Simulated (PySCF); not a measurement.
HBe, charge +1, triplet, at a GFN2-xTB geometry of the parent state (such geometries of metal compounds can be far from the true shape) (a higher spin typed on purpose: for a closed-shell molecule this is an excited state).

Here is a job for PySCF.
```python
from pyscf import gto, scf, dft

mol = gto.M(
    atom='''
Be   -0.00000000   -0.00000000   -0.27954705
H     0.00000000    0.00000000    1.11818818
''',
    basis='def2-tzvp',
    charge=1,
    spin=2,
    verbose=4,
)

mf = dft.ROKS(mol)
mf.xc = 'lda,vwn'
mf.kernel()
mf.analyze()
```

What does this run give for the total energy, nuclear repulsion energy, number of basis functions?


total energy: -14.5641 Eh
nuclear repulsion energy: 1.5144 Eh
number of basis functions: 25

These values belong to the state on which the SCF converged, which isn't shown to be the lowest.
